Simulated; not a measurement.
Zero-point energy: PBE-D3(BJ) against CCSD(T) for 16 period-3 main-group species (kcal/mol; each level at its own relaxed geometries; where no basis is named, def2-TZVP; correlated levels with the program's default frozen cores; DFT functionals carry a dispersion term only where D3 is named; B3LYP without a tag has the VWN-RPA local term).

| species | quantity | PBE-D3(BJ) |
|---|---|---|
| [SiH2F]+, singlet | harmonic zero-point energy | 11.07 |
| CHCl, singlet | harmonic zero-point energy | 6.84 |
| AlH3, singlet | harmonic zero-point energy | 11.23 |
| [SiH3]+, singlet | harmonic zero-point energy | 13.40 |
| SiH(OH), singlet | harmonic zero-point energy | 12.64 |
| BH2Cl, singlet | harmonic zero-point energy | 12.90 |
| [AlH(OH)]+, singlet | harmonic zero-point energy | 11.23 |
| [HOSi]+, singlet | harmonic zero-point energy | 7.91 |
| CH2Si, bonds 2 C–H, 1 C–Si (C2v), singlet | harmonic zero-point energy | 13.28 |
| [H3OSi]+, singlet | harmonic zero-point energy | 18.20 |
| [AlHCl]+, singlet | harmonic zero-point energy | 4.82 |
| SiH4, singlet | harmonic zero-point energy | 18.92 |
| [BClH]+, singlet | harmonic zero-point energy | 7.54 |
| PH3, singlet | harmonic zero-point energy | 14.55 |
| [AlHF]+, singlet | harmonic zero-point energy | 5.25 |
| diphosphane, singlet | harmonic zero-point energy | 21.35 |

Task: In which direction, and by how much, should these PBE-D3(BJ) values differ from CCSD(T)?

Result: Over these rows PBE-D3(BJ) lies above CCSD(T) in 0 and below it in 16. Mean signed difference -0.51 kcal/mol (median -0.51), mean absolute 0.51 kcal/mol. Range: -0.96 (diphosphane, singlet) to -0.20 ([AlHCl]+, singlet); the mean absolute value is 4.1 % of the mean CCSD(T) value. Mean absolute difference of the other levels: B3LYP/6-31G* 0.09. Closest to frozen-core CCSD(T)/def2-TZVP on these rows: B3LYP/6-31G* (levels within 20 % of the best count alike).

```csv
species,quantity,PBE-D3(BJ),B3LYP/6-31G*,CCSD(T),PBE-D3(BJ) − CCSD(T)
"[SiH2F]+, singlet",harmonic zero-point energy,11.07,11.70,11.68,-0.60
"CHCl, singlet",harmonic zero-point energy,6.84,7.05,7.08,-0.24
"AlH3, singlet",harmonic zero-point energy,11.23,11.59,11.73,-0.50
"[SiH3]+, singlet",harmonic zero-point energy,13.40,14.02,14.05,-0.65
"SiH(OH), singlet",harmonic zero-point energy,12.64,13.08,13.16,-0.52
"BH2Cl, singlet",harmonic zero-point energy,12.90,13.42,13.36,-0.46
"[AlH(OH)]+, singlet",harmonic zero-point energy,11.23,11.61,12.02,-0.80
"[HOSi]+, singlet",harmonic zero-point energy,7.91,8.11,8.21,-0.30
"CH2Si, bonds 2 C–H, 1 C–Si (C2v), singlet",harmonic zero-point energy,13.28,13.88,13.65,-0.37
"[H3OSi]+, singlet",harmonic zero-point energy,18.20,18.88,18.93,-0.73
"[AlHCl]+, singlet",harmonic zero-point energy,4.82,4.94,5.02,-0.20
"SiH4, singlet",harmonic zero-point energy,18.92,19.66,19.77,-0.85
"[BClH]+, singlet",harmonic zero-point energy,7.54,7.70,7.74,-0.20
"PH3, singlet",harmonic zero-point energy,14.55,15.21,15.21,-0.66
"[AlHF]+, singlet",harmonic zero-point energy,5.25,5.47,5.46,-0.21
"diphosphane, singlet",harmonic zero-point energy,21.35,22.28,22.31,-0.96
```

CCSD(T) is a level with limits of its own, so these are differences from it and not errors. How the rows were picked: each rests on the lowest structure that CCSD(T) found for a species, here main-group singlets alone, and only if it has the bonds drawn (isomer and cluster sets apart). 19 such values of this class stand on points that pass the checks (modes over 15 cm⁻¹, clear bonding, no singlet with degenerate open orbitals and, where defined, T1 under 0.022 for singlets or 0.03 for open shells and <S²> within 0.1 of the pure value); d metals and atoms beyond krypton are not taken. For 19 of them PBE-D3(BJ) reaches like points (same bonds, angles within 12°, torsions within 30°, angle sums at three-coordinate atoms within 8°) that pass too. These 16, one a species, are a random draw from those not tabulated elsewhere. Differences are taken before rounding.

CHCl, singlet: The multiplicity was held at 1; other spin states were not compared, and one may lie lower.
CHCl, singlet, SiH(OH), singlet, CH2Si, bonds 2 C–H, 1 C–Si (C2v), singlet: The log notes that the restricted HF determinant, a minimum among restricted ones, is lowered by spin polarisation, as is common in HF with low-lying triplets, stretched bonds or diradicals.
